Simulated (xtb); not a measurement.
xtb input:

```bash
xtb mol.xyz --gfn 1 --sp --chrg 0 --uhf 0
```
mol.xyz:
```
3

S      0.00303761    -0.00614235     0.36569188
O      0.01672100     1.24449272    -0.34505602
O     -0.02279623    -1.23220801    -0.38632774
```

Task: Which total energy does the run end on?

Result: -12.99500 Eh (GFN1-xTB).
